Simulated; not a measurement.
# AlO (quartet): inputs that go wrong

2 inputs are run for AlO (quartet) as typed; the log has to tell whether the result can be used and what must change.

Method: the settings change from run to run; program: unnamed code, Gaussian basis.

18 further runs of the same task are left out: 5 for a known fault of the program, 5 that didn't finish, 8 set aside as unsound or not needed.

## (1) The geometry

The geometry is a PBE0/def2-TZVP stationary point (not a proven minimum) of the parent state, kept for this charge and spin.

2 atoms, charge 0, spin multiplicity 4.

Atoms are counted from 1 here; the program's logs count them from 0.

Bond lengths: Al1–O2 1.620 Å.

## (2) Input 1

Input file in.yaml:

```yaml
crystal:
  periodic: [false, false, false]
  atoms:
    - {symbol: Al, position_ang: [0.000000, 0.000000, 0.000000]}
    - {symbol: O, position_ang: [0.000000, 0.000000, 1.620001]}
basis:
  gaussian: {orbitals: 6-31G}
correlation: {method: fic_mrcisd_q, electrons: all, active_space: {window: {electrons: 5, orbitals: 5}}}
scf: {lower_state_search: off}
magnetization: {spin_polarized: true, initial_magnetization: 3}
```

Run with:

```console
$ dft run in.yaml --threads 1 --pin off --events-out ev --progress --plain --max-ram 2393MiB
```

What it wrote:

```text
Error: invalid value for `correlation.active_space`: it starts from restricted Hartree–Fock orbitals; set hamiltonian.xc: hf without magnetization.spin_polarized
```

Run time: 0.03 s. Hardware: 1 thread of Arm Neoverse V1, shared host.

Diagnosis: The run was refused. An active space is asked on unrestricted orbitals. Fix: drop spin_polarized: true.

## (3) Input 2

Input file in.yaml:

```yaml
crystal:
  periodic: [false, false, false]
  atoms:
    - {symbol: Al, position_ang: [0.000000, 0.000000, 0.000000]}
    - {symbol: O, position_ang: [0.000000, 0.000000, 1.620001]}
basis:
  gaussian: {orbitals: 6-31G, fitting: {mean_field: def2-universal-jkfit}}
magnetization: {spin_polarized: false, initial_magnetization: 3}
correlation: {method: fic_mrcisd_q, electrons: outside_noble_gas}
scf: {omitted_lower_state_checks: [cluster_reference]}
output: {forces: true}
```

The command is unchanged.

What it wrote:

```text
Error: this correlation method needs an active space: name one as the reference
```

It took 0.03 s on 1 thread of Arm Neoverse V1, shared host.

Diagnosis: The run was refused. This method needs an active space and has none. Cure: add an active_space block.

## (4) Summary

```
input                 level    ended                                              cause    time
    1   MRCISD+Q(5,5)/6-31G  refused  an active space is asked on unrestricted orbitals  0.03 s
    2  'fic_mrcisd_q'/6-31G  refused     this method needs an active space and has none  0.03 s
```

2 refused.
